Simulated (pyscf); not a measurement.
## Insertion: :HC–F [singlet] + hydrogen fluoride (HF) -> F–CH₂–F

Gas phase, singlet surface, charge 0. Bonds broken: H3–F4. Bonds formed: C2–H3, C2–F4. PySCF, gas phase, ωB97X-D3(BJ)/def2-SVP geometries. Correlated levels are frozen-core, on RHF or UHF. ΔMP2 is the change of the MP2 total energy from the triple- to the quadruple-zeta basis.

Transition state (Å):

```xyz
5

F      0.2377    -0.0262     0.4337
C     -1.0556    -0.0247     0.4665
H     -1.6907    -1.1833     0.4981
F     -1.6942    -1.6433    -0.5010
H     -1.4166     0.7523    -0.2402
```

One imaginary mode, 931i cm⁻¹; descent along it reached the two sides named, in the forms told below.

```json
[
 {"bond": "H3–F4", "change": "breaks", "reactant side (Å)": "0.944", "saddle": "1.100", "product side": "2.003"},
 {"bond": "C2–H3", "change": "forms", "reactant side (Å)": "1.867", "saddle": "1.322", "product side": "1.105"},
 {"bond": "C2–F4", "change": "forms", "reactant side (Å)": "2.8", "saddle": "1.991", "product side": "1.351"}
]
```

Electronic energies relative to the separated reactants (eV):

| level | barrier | reaction energy | reverse barrier |
|---|---|---|---|
| ωB97X-D3(BJ)/def2-TZVP | -0.08 | -3.77 | 3.69 |
| PBE/def2-TZVP | -0.56 | -3.86 | 3.31 |
| r²SCAN/def2-TZVP | -0.47 | -3.96 | 3.49 |
| B3LYP-D3(BJ)/def2-TZVP | -0.22 | -3.74 | 3.51 |
| PBE0-D3(BJ)/def2-TZVP | -0.28 | -3.95 | 3.66 |
| M06-2X/def2-TZVP | 0.01 | -3.80 | 3.81 |
| ωB97M-D3(BJ)/def2-TZVP | -0.05 | -3.65 | 3.60 |
| HF/def2-TZVP | 0.71 | -3.43 | 4.15 |
| MP2/def2-QZVPP | -0.01 | -3.77 | 3.76 |
| CCSD/def2-TZVPP | 0.24 | -3.56 | 3.80 |
| CCSD(T)/def2-TZVPP | 0.11 | -3.56 | 3.67 |
| CCSD(T)/def2-TZVPP + ΔMP2(QZVPP) | 0.09 | -3.56 | 3.65 |

With CCSD(T)/def2-TZVPP + ΔMP2(QZVPP) energies and thermal terms (ideal gas, 1 atm, RRHO with modes under 100 cm⁻¹ raised to 100, one conformer, R ln 2 for rigid chiral ones), in eV:

```
T (K)   ΔH‡   ΔG‡     ΔH     ΔG
-----  ----  ----  -----  -----
298    0.10  0.49  -3.34  -2.88
600    0.07  0.91  -3.38  -2.39
900    0.07  1.33  -3.38  -1.89
1200   0.09  1.74  -3.37  -1.39
```

On the reactant side the descent ends in a bound adduct, 0.46 eV under the separated species and 0.38 eV under the saddle at ωB97X-D3(BJ)/def2-TZVP. At ωB97X-D3(BJ), r²SCAN, B3LYP-D3(BJ), PBE0-D3(BJ), ωB97M-D3(BJ), MP2 the saddle lies under the separated reactants, which points to a path from their complex (located at ωB97X-D3(BJ) alone). At PBE it lies lower still, 0.56 eV under them. All levels are single points on the ωB97X-D3(BJ)/def2-SVP saddle, and their own saddles may differ in place and height. This is the saddle that the search found; another between the same sides may lie lower. The restricted singlet of separated :HC–F is unstable towards spin polarisation, so its energy is less safe; that of the saddle is stable. The CCSD(T) − MP2 part came from the unnamed code, without density fitting, on the same reference.
